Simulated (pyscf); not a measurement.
**Concerted two-bond exchange: H₂N–SiH: [singlet] + water (H₂O) → H₂N–SiH=O + hydrogen (H₂)**

Gas phase, singlet surface, charge 0. Bonds broken: O6–H7, O6–H8. Bonds formed: Si2–O6, H7–H8. Structures and frequencies: ωB97X-D3(BJ)/def2-SVP in PySCF.

Transition state (Å):

```xyz
8

N      1.0781    -0.3905     0.1568
Si     0.1100     0.9628    -0.2623
H      1.8695    -0.3399     0.7882
H      1.0491    -1.2665    -0.3556
H     -0.7708     0.4793    -1.3694
O     -0.8305     1.5527     1.0176
H     -0.5977     1.2643     1.9474
H     -1.7604     0.6403     2.0502
```

One imaginary mode, 1278i cm⁻¹; descent along it reached the two sides named, in the forms told below.

```csv
bond,change,reactant side (Å),saddle,product side
O6–H7,breaks,0.971,1.001,2.323
O6–H8,breaks,0.968,1.662,3.1
Si2–O6,forms,2.275,1.694,1.529
H7–H8,forms,1.532,1.324,0.764
```

Electronic energies relative to the separated reactants (eV):

```
level                   barrier  reaction energy  reverse barrier
----------------------  -------  ---------------  ---------------
ωB97X-D3(BJ)/def2-TZVP     2.83            -1.09             3.93
PBE/def2-TZVP              1.79            -1.04             2.83
r²SCAN/def2-TZVP           1.90            -1.24             3.14
B3LYP-D3(BJ)/def2-TZVP     2.19            -1.08             3.26
PBE0-D3(BJ)/def2-TZVP      2.29            -0.95             3.24
M06-2X/def2-TZVP           2.64            -1.02             3.66
ωB97M-D3(BJ)/def2-TZVP     2.76            -0.96             3.72
HF/def2-TZVP               4.08            -0.83             4.91
```

With ωB97M-D3(BJ)/def2-TZVP energies and thermal terms (ideal gas, 1 atm, RRHO with modes under 100 cm⁻¹ raised to 100, one conformer, R ln 2 for chiral ones without a mode under 150 cm⁻¹), in eV:

```csv
T (K),ΔH‡,ΔG‡,ΔH,ΔG
298,2.56,2.97,-1.14,-1.04
600,2.59,3.38,-1.10,-0.96
900,2.64,3.76,-1.06,-0.89
1200,2.69,4.12,-1.02,-0.85
```

On the reactant side the descent ends in a complex (not fully relaxed), 0.32 eV under the separated species and 3.15 eV under the saddle at ωB97X-D3(BJ)/def2-TZVP. The same reactants have a lower exit, to NH₃ + HO–SiH: [singlet] (barrier -0.02 eV at ωB97M-D3(BJ)/def2-TZVP, against +2.76 eV here). H₂N–SiH=O lies 0.32 eV over its isomer H₂N–Si:–OH [singlet] (electronic energy, ωB97M-D3(BJ)/def2-TZVP). One saddle was located; it need not be the lowest between these sides. A restricted solution here is unstable towards spin polarisation, so biradical character is likely and single-reference numbers are less safe.
